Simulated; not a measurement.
Born–Oppenheimer molecular dynamics of AlFH₂ (4 atoms, charge 0, multiplicity 1). It starts at the highest image of a converged band. Of that band: Neighbouring images differ by up to 1.3 eV, so the band resolves the path poorly. A vibrational analysis at the climbing image gives one clearly imaginary mode, 996i cm⁻¹: a first-order saddle point.

Computed with RKS PBE-D4/def2-TZVP.

```yaml
ensemble: NVE (velocity Verlet)
time_step: 0.5 fs
steps_asked: 200
starting_velocities_drawn_for: 300 K
seed: 8810
```

First frame:

```xyz
4
Properties=species:S:1:pos:R:3
Al 0.251 0.000 -0.495
F 0.990 0.000 1.353
H 1.746 0.000 0.444
H -1.374 0.000 -0.370
```

Question: What does the run give?

Answer: The run went to its last step.

- steps done: 200
- time covered: 100 fs
- mean temperature over the second half: 6141 K
- spread of the potential energy over the second half: 153.4 meV per atom
- mean potential energy of the second half above the start: -377.8 meV per atom

The conserved energy stayed within 1.3 meV per atom of its start (net change -0.69 meV per atom), so the integration is sound. The system heated up, since it started high on the potential surface and ran downhill. A run of 0.1 ps of so small a system gives no equilibrium averages. The orbitals stay closed-shell, which can raise the energy where a bond breaks towards radicals; this wasn't checked here.

Question: What happens to the structure?

Answer: The step under study would form F2–H3 and break Al1–F2, Al1–H3. These pairs go: F2–H3 1.18 → 3.06 Å, Al1–F2 1.99 → 1.91 Å, Al1–H3 1.77 → 1.54 Å. In the last frame they stand as before the step (other bonds may differ from the relaxed reactants and products). These pairs come and go: their bonding changes 6 times, last at 78 of 100 fs, so the outcome isn't settled. Also parted: Al1–H4 1.63 → 1.95 Å. It ends as AlFH + H. Pairs count as bonded within 1.25 times the sum of covalent radii (0.12 Å more for H–H). The details hang on the random start.

Question: How do temperature and energy run in time?

Answer: 
```tsv
time (fs)	T (K)	potential energy less start (eV)	conserved less start (meV/atom)
0.0	300	0.000	0.00
8.0	495	-0.050	0.06
16.0	6169	-1.518	-0.11
24.0	8983	-2.246	-0.33
32.0	4098	-0.982	0.09
40.0	4169	-1.000	0.03
48.0	3751	-0.892	-0.05
56.0	5918	-1.453	-0.15
64.0	7662	-1.903	0.09
72.0	4969	-1.208	-0.15
80.0	3478	-0.823	-0.28
88.0	7093	-1.758	-0.50
96.0	8493	-2.119	-0.26
```

Time of the run: 3.3 min on 1 thread of Arm Neoverse V1 (shared host), peak memory 0.1 GiB.
